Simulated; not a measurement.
in.yaml

```yaml
crystal:
  periodic: [false, false, false]
  atoms:
    - {symbol: C, position_ang: [-1.168342, 0.000000, 0.000000]}
    - {symbol: H, position_ang: [-1.531548, 1.027301, 0.000000]}
    - {symbol: H, position_ang: [-1.531548, -0.513650, 0.889668]}
    - {symbol: H, position_ang: [-1.531548, -0.513650, -0.889669]}
    - {symbol: H, position_ang: [0.029658, 0.000000, 0.000000]}
    - {symbol: O, position_ang: [1.164658, 0.000000, 0.000000]}
basis:
  gaussian: {orbitals: cc-pVDZ}
magnetization: {spin_polarized: false, initial_magnetization: 2}
correlation: {method: bccd_t, electrons: valence}
output: {forces: true}
```

```sh
$ dft run in.yaml --threads 1 --pin off --events-out ev --progress --plain --max-ram 2393MiB
```

Log:

```
430 factors; integrals over basis functions are off by at most 1.4e-3 eV
mean field evaluation 1: about -3125.5814 eV, gradient 1.6e1 eV
mean field evaluation 2: about -3125.6115 eV, gradient 1.6e1 eV
mean field evaluation 4: about -3126.7672 eV, gradient 1.9e0 eV
mean field evaluation 8: about -3126.8184 eV, gradient 5.5e-1 eV
mean field evaluation 16: about -3126.8353 eV, gradient 2.8e-6 eV
mean field evaluation 32: about -3126.8353 eV, gradient 7.6e-4 eV
mean field evaluation 64: about -3126.5850 eV, gradient 8.2e0 eV
mean field evaluation 96: about -3126.8353 eV, gradient 3.0e-6 eV
mean field evaluation 128: about -3125.4208 eV, gradient 1.2e-3 eV
mean field evaluation 160: about -3126.8341 eV, gradient 2.5e-1 eV
mean field -3126.83531301 eV, -114.9090783081 hartree, gradient 3.0e-6 eV, S^2 2.000000; 7 other end points of the search recorded, 0 dependent functions left out
...
cycle  19  -9.28014162 eV  change    2.1e-9 eV  update   8.7e-9
cycle  20  -9.28014162 eV  change  -2.4e-10 eV  update   7.4e-9
cycle  21  -9.28014162 eV  change    1.9e-9 eV  update   7.3e-9
cycle  22  -9.28014162 eV  change    3.2e-9 eV  update   6.4e-9
cycle  23  -9.28014162 eV  change   -6.6e-9 eV  update   6.3e-9
cycle   1  -9.28014135 eV  update   7.6e-8
cycle   2  -9.28014134 eV  change    8.0e-9 eV  update   2.2e-8
cycle   3  -9.28014132 eV  change    1.8e-8 eV  update   6.8e-9
cycle   4  -9.28014132 eV  change    1.3e-9 eV  update   2.7e-9
cycle   5  -9.28014132 eV  change   6.1e-10 eV  update  8.7e-10
perturbative correction -0.18531097 eV, -0.0068100524 hartree
the calculation of the forces begins
Total energy: -3136.30076530 eV, -115.2569272638 hartree
Atom 0 at    -1.168342     0.000000     0.000000 Å, force    -2.156099    -0.076389    -0.000011 eV/Å
Atom 1 at    -1.531548     1.027301     0.000000 Å, force     0.158822     0.594718     0.000004 eV/Å
Atom 2 at    -1.531548    -0.513650     0.889668 Å, force     0.143965    -0.267871     0.510273 eV/Å
Atom 3 at    -1.531548    -0.513650    -0.889669 Å, force     0.143963    -0.267872    -0.510268 eV/Å
Atom 4 at     0.029658     0.000000     0.000000 Å, force    -0.875051     0.003474     0.000000 eV/Å
Atom 5 at     1.164658     0.000000     0.000000 Å, force     2.584400     0.013940     0.000002 eV/Å
Dipole moment:    -0.299273     0.001142     0.000000 e Å
```

Forces (eV/Å):
```
C   -2.156 -0.076  0.000
H    0.159  0.595  0.000
H    0.144 -0.268  0.510
H    0.144 -0.268 -0.510
H   -0.875  0.003  0.000
O    2.584  0.014  0.000
```

Ran on 1 thread of Arm Neoverse V1, shared host: 15 s wall, 0.28 GiB peak host memory.
